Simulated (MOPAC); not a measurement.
**C4H5NS (5-methylthiazole) at AM1**

Aim: the vertical ionisation energy of C4H5NS (5-methylthiazole) at AM1, from 2 runs. 

Program for the calculation: MOPAC 23.2.5.

8 further runs of the same task are left out: 8 set aside as unsound or not needed.

## 1. The system as given

C4H5NS has 11 atoms, charge 0, and is taken as a singlet. As SMILES, `Cc1cncs1`. The shape was relaxed beforehand at AM1.

Bond lengths: C1–C2 1.464 Å, C2–C3 1.392 Å, C3–N4 1.386 Å, N4–C5 1.328 Å, C2–S6 1.691 Å, C5–S6 1.708 Å, C1–H7 1.119 Å, C1–H8 1.120 Å, C1–H9 1.120 Å, C3–H10 1.096 Å, C5–H11 1.093 Å. Some angles: C1–C2–C3 125.8°, C1–C2–S6 124.8°, C3–C2–S6 109.4°, C2–C3–N4 115.4°, C3–N4–C5 109.2°, N4–C5–S6 115.2°, C2–S6–C5 90.8°, C2–C1–H7 110.6°, C2–C1–H8 110.9°, C2–C1–H9 110.9°.

## 2. The harmonic vibrations at AM1

Contents of mol.mop:

```
AM1 THERMO(200,600,200) FORCE AUX(PRECISION=9) THREADS=1
C4H5NS frequencies

C     -0.181055 +1    -0.402608 +1     1.697293 +1
C     -0.143623 +1    -0.034587 +1     0.281271 +1
C      0.968244 +1    -0.117099 +1    -0.552123 +1
N      0.761172 +1     0.288853 +1    -1.860741 +1
C     -0.502045 +1     0.673575 +1    -2.004797 +1
S     -1.461112 +1     0.560620 +1    -0.595574 +1
H      0.821581 +1    -0.767627 +1     2.035832 +1
H     -0.926919 +1    -1.217981 +1     1.877996 +1
H     -0.463158 +1     0.476481 +1     2.330897 +1
H      1.964499 +1    -0.468427 +1    -0.260386 +1
H     -0.888452 +1     1.034596 +1    -2.961709 +1
```

Launch:

```bash
$ mopac mol.mop
```

mol.out, cut to the lines that bear on the results:

```text
MOPAC v23.2.5
AM1 CALCULATION RESULTS
[...]
           Empirical Formula: C4 H5 N S  =    11 atoms
      MOLECULAR POINT GROUP   :   Cs
[...]
 DIPOLE           X         Y         Z       TOTAL
 POINT-CHG.    -1.227    -2.493     0.001     2.779
 HYBRID        -0.313     0.951    -0.000     1.001
 SUM           -1.540    -1.542     0.001     2.179
          GRADIENT NORM =   0.07679
[...]
          ZERO POINT ENERGY      52.576 KCAL/MOL
[...]
 FREQUENCY            72.53         C  1 -- H  8         +33.3% (814.6%)      0.1%
[...]
 FREQUENCY           230.35         C  1 -- C  2         +20.1% (211.2%)      0.0%
[...]
 FREQUENCY          3044.53         C  1 -- H  7         +62.2% ( 81.3%)     99.3%
[...]
 FREQUENCY          3140.43         C  1 -- H  7         +36.6% ( 58.3%)     96.8%
[...]
 FREQUENCY          3199.54         C  5 -- H 11         +69.8% ( 85.3%)    100.0%
[...]
 FREQUENCY          3207.43         C  3 -- H 10         +68.8% ( 85.2%)    100.0%
[...]
   TEMP. (K)   PARTITION FUNCTION   H.O.F.    ENTHALPY  HEAT CAPACITY ENTROPY
                                   KCAL/MOL   CAL/MOLE    CAL/K/MOL  CAL/K/MOL
 298.00  VIB.     0.9291D+01                  1756.9336    13.6613    10.3252
         ROT.     0.1455D+06                   888.2803     2.9808    26.6048
         INT.     0.1352D+07                  2645.2139    16.6421    36.9301
         TRA.     0.9545D+27                  1480.4672     4.9680    39.6903
         TOT.                       30.806    4125.6811    21.6101    76.6204
 200.00  VIB.     0.3698D+01                   701.2849     7.9665     6.1051
         ROT.     0.8001D+05                   596.1613     2.9808    25.4161
[...]
           FORCE CONSTANT IN CARTESIAN COORDINATES (Millidynes/A)
    ATOM   CHEMICAL       X               Y               Z
   NUMBER   SYMBOL  FORCE CONSTANT  FORCE CONSTANT  FORCE CONSTANT
      1       C        9.475421        7.996387        7.689593
      2       C       13.255332        7.824686        2.340103
      3       C       11.135832       13.381583        2.394682
      4       N        9.551520       11.860195        1.377995
      5       C        9.343060       11.484857        1.998359
      6       S        3.709040        5.318739        0.654292
      7       H        1.379756        4.698403        0.639878
      8       H        1.351838        1.639383        3.660849
      9       H        1.350766        1.640743        3.660561
     10       H        1.262183        5.198071        0.357196
[...]
 * JOB ENDED NORMALLY *
[...]
```

Wall time 0.22 s (1 thread of Arm Neoverse N1, shared host).

## 3. The doublet cation: the energy at AM1

Contents of mol.mop:

```
AM1 1SCF DISP CHARGE=1 UHF AUX(PRECISION=9) THREADS=1
C4H5NS energy

C -0.181055 1 -0.402608 1 1.697293 1
C -0.143623 1 -0.034587 1 0.281271 1
C 0.968244 1 -0.117099 1 -0.552123 1
N 0.761172 1 0.288853 1 -1.860741 1
C -0.502045 1 0.673575 1 -2.004797 1
S -1.461112 1 0.560620 1 -0.595574 1
H 0.821581 1 -0.767627 1 2.035832 1
H -0.926919 1 -1.217981 1 1.877996 1
H -0.463158 1 0.476481 1 2.330897 1
H 1.964499 1 -0.468427 1 -0.260386 1
H -0.888452 1 1.034596 1 -2.961709 1
```

Launch:

```bash
$ mopac mol.mop
```

mol.out, cut to the lines that bear on the results:

```text
MOPAC v23.2.5
AM1 CALCULATION RESULTS
[...]
           Empirical Formula: C4 H5 N S  =    11 atoms
      MOLECULAR POINT GROUP   :   Cs
[...]
     SCF FIELD WAS ACHIEVED
[...]
                              SUM =        241.01842 KCAL/MOL = FINAL HEAT OF FORMATION
          TOTAL ENERGY            =       -972.65197 EV
          ELECTRONIC ENERGY       =      -3561.56371 EV
          CORE-CORE REPULSION     =       2588.91174 EV
          COSMO AREA              =        127.54 SQUARE ANGSTROMS
          COSMO VOLUME            =        118.22 CUBIC ANGSTROMS
          IONIZATION POTENTIAL    =         15.810270 EV
          ALPHA SOMO LUMO (EV)    =        -15.810 -6.883
          BETA  SOMO LUMO (EV)    =        -16.183 -8.611
          NO. OF ALPHA ELECTRONS  =         16
          NO. OF BETA  ELECTRONS  =         15
          MOLECULAR WEIGHT        =         99.1502         POINT GROUP:  Cs
[...]
              NET ATOMIC CHARGES AND DIPOLE CONTRIBUTIONS
  ATOM NO.   TYPE          CHARGE      No. of ELECS.   s-Pop       p-Pop
    1          C          -0.220579        4.2206     1.21865     3.00193
    2          C          -0.224366        4.2244     1.28489     2.93948
    3          C           0.023640        3.9764     1.28734     2.68902
    4          N          -0.059022        5.0590     1.74239     3.31663
    5          C          -0.222654        4.2227     1.32483     2.89782
    6          S           0.715483        5.2845     1.85344     3.43107
    7          H           0.146651        0.8533     0.85335
    8          H           0.170262        0.8297     0.82974
    9          H           0.170269        0.8297     0.82973
   10          H           0.245809        0.7542     0.75419
   11          H           0.254508        0.7455     0.74549
 DIPOLE           X         Y         Z       TOTAL
 POINT-CHG.    -1.923     0.049     1.785     2.624
 HYBRID         0.930    -0.299     0.166     0.991
 SUM           -0.993    -0.250     1.952     2.204
[...]
                    (S**2)  =    0.828130
[...]
 * JOB ENDED NORMALLY *
[...]
```

Wall time 0.04 s (1 thread of Arm Neoverse N1, shared host).

## 4. What came out

Level: AM1.

| quantity | value |
| --- | --- |
| run 2, AM1: heat of formation | 30.8 kcal/mol |
| run 2, AM1: lowest harmonic wavenumber | 73 cm⁻¹ |
| run 2, AM1: highest harmonic wavenumber | 3207 cm⁻¹ |
| run 2, AM1: zero-point energy | 220.0 kJ/mol |
| doublet cation: total energy | -35.74430 Eh |
| doublet cation: HOMO energy (over α and β) | -15.81 eV |
| doublet cation: LUMO energy (over α and β) | -8.61 eV |
| doublet cation: heat of formation | 241.0 kcal/mol |
| doublet cation: ⟨S²⟩ | 0.828 |
| vertical ionisation energy (to the doublet cation) | 9.116 eV |

The vertical ionisation energy comes to 9.12 eV (880 kJ/mol). All 27 modes (run 2, AM1) are real, so the shape is a minimum at this level.
